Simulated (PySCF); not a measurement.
A series of substituents X on one scaffold: CF3-X. Isolated molecules, 0 K electronic values unless said otherwise. Strings in code marks are SMILES.

The HOMO from two functionals at the same geometries (B3LYP-D3(BJ)/def2-TZVP), both in PySCF: PBE-D3(BJ)/def2-TZVP and ωB97X-D3(BJ)/def2-TZVP. 

```csv
species,ωB97X-D3(BJ)/def2-TZVP (eV)
X = H (`FC(F)F`),-14.02
X = methyl,-13.53
X = fluoro,-15.27
X = chloro (`FC(F)(F)Cl`),-12.65
X = bromo (`FC(F)(F)Br`),-11.70
X = hydroxy,-13.24
X = germyl (`F[C](F)(F)[GeH3]`),-11.84
X = selanyl (`[SeH]C(F)(F)F`),-10.13
```

What does PBE-D3(BJ)/def2-TZVP give for each?


- X = H (`FC(F)F`): -9.46
- X = methyl: -9.13
- X = fluoro: -10.33
- X = chloro (`FC(F)(F)Cl`): -8.46
- X = bromo (`FC(F)(F)Br`): -7.76
- X = hydroxy: -8.59
- X = germyl (`F[C](F)(F)[GeH3]`): -7.88
- X = selanyl (`[SeH]C(F)(F)F`): -6.40
Over these rows, drawn at random from the members with no instability flagged (it was tested for open shells, ions and some series alone), PBE minus ωB97X-D3(BJ): mean +4.30 eV, from +3.73 eV to +4.93 eV.
